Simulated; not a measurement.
Reaction (isomerisation): `CC/C=C\Cl` → `CC(C)=CCl`

Computed with an electronic-structure code on PBE0-D4/def2-TZVP structures; ΔE is electronic, products minus reactants. CCSD(T)/CBS is the MP2 limit (def2-TZVPP, def2-QZVPP) plus CCSD(T) − MP2 in def2-TZVPP, frozen cores. Functionals use def2-TZVPP. One conformer a species, not always the lowest.

`CC/C=C\Cl`:

```xyz
12

C     0.859   -0.382   -1.341
C     0.576   -0.458    0.156
C    -0.242    0.692    0.629
C    -1.448    0.656    1.175
Cl   -2.336   -0.793    1.476
H    -0.069   -0.420   -1.915
H     1.491   -1.214   -1.660
H     1.374    0.547   -1.601
H     1.526   -0.461    0.702
H     0.070   -1.395    0.397
H     0.183    1.686    0.499
H    -1.983    1.544    1.483
```

`CC(C)=CCl`:

```xyz
12

C    -1.146    0.281   -0.738
C     0.084   -0.149   -0.014
C     0.663    0.832    0.955
C     0.678   -1.326   -0.178
Cl    0.136   -2.562   -1.253
H    -0.950    1.196   -1.307
H    -1.509   -0.482   -1.424
H    -1.942    0.519   -0.025
H     0.924    1.766    0.447
H     1.558    0.446    1.444
H    -0.069    1.087    1.729
H     1.571   -1.609    0.364
```

| level | ΔE (kJ/mol) |
| --- | --- |
| r2SCAN | -16.7 |
| HF/def2-QZVPP | -10.3 |
| HF/CBS(def2) | -10.3 |
| MP2/CBS(def2) | -15.9 |

**Question.** What does CCSD(T)/CBS give? (Estimate.)

**Answer.** The calculation gave: -14.1 kJ/mol. The listed levels differ from it by -2.6, 3.8, 3.8, -1.8 kJ/mol.

Largest T1 diagnostic among the species: 0.010.

In def2-TZVPP, CCSD(T) changes the Hartree–Fock value by −3.6 kJ/mol (the triples alone add −0.8 kJ/mol) and MP2 changes it by −5.5 kJ/mol.

CCSD(T)/CBS has its own doubt, a few kJ/mol and more with outer-core shells, so smaller differences from it don't rank the levels.

Wall times of runs on species here (12 atoms): PBE0-D4/def2-TZVPP single point (2 runs), 3.1 to 3.5 s each; MP2/def2-QZVPP single point (2 runs), 25 to 29 s each; PBE0-D4/def2-TZVP relaxation (2 runs), 23 to 40 s each; PBE0-D4/def2-TZVP vibrational analysis, 3.1 min; CCSD(T)/def2-TZVPP single point (2 runs), 2.8 to 3.5 min each. They ran on 4 threads of Arm Neoverse V1 or Arm Neoverse V2. The hosts were shared, so the times are rough. The program was a development build.
